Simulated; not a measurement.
Input (CCSD(T,full)/cc-pwCVTZ):

Input:
```yaml
crystal:
  periodic: [false, false, false]
  atoms:
    - {symbol: C, position_ang: [-0.00226556, 0.74468015, -0.37592749]}
    - {symbol: O, position_ang: [0.04576652, 0.09443684, 0.82068210]}
    - {symbol: C, position_ang: [0.04828699, -0.69904179, -0.41916867]}
    - {symbol: H, position_ang: [-0.78219807, 1.46229338, -0.61082909]}
    - {symbol: H, position_ang: [-0.84845617, -1.29597784, -0.55285518]}
    - {symbol: H, position_ang: [0.98839347, -1.19564042, -0.63119565]}
basis:
  gaussian:
    orbitals: cc-pwCVTZ.json
magnetization: {spin_polarized: true, initial_magnetization: 1}
correlation: {method: ccsd_t, frozen_orbitals: {C: 0, H: 0, O: 0}}
```

From its output:

```
integrals: 0.85 GiB planned
1004 factors; integrals over basis functions are off by at most 9.1e-4 eV
mean field: 0.48 GiB planned
mean field evaluation 1: about -4142.1745 eV, gradient 1.8e1 eV
mean field evaluation 2: about -4142.1781 eV, gradient 1.8e1 eV
mean field evaluation 4: about -4143.8305 eV, gradient 3.7e0 eV
mean field evaluation 8: about -4143.9282 eV, gradient 2.9e-1 eV
mean field evaluation 16: about -4143.9063 eV, gradient 9.1e-1 eV
mean field -4143.93059962 eV, -152.2866406789 hartree, gradient 6.4e-6 eV, S^2 0.759739; 0 other end points of the search recorded, 0 dependent functions left out
reference -4143.93059962 eV, -152.2866406789 hartree; 12, 11 occupied and 159, 160 virtual orbitals, 1004 factors
second order -18.84375079 eV of doubles, -0.00000000 eV of singles
Unfinished report: …
Error: with its amplitudes the run needs 2.23 GiB of memory by its plan, which may be too low or too high, and 2.13 GiB are given; with 4 as "diis_vectors", this plan would fit. The run may then fail to converge or may end on another solution, and other counts may fit too
```

The run stopped before the coupled-cluster iterations because its memory plan (2.23 GiB) exceeded the 2.13 GiB it was given. That is a limit of the job's memory, not a failure of CCSD(T) for this radical; the mean field had converged.
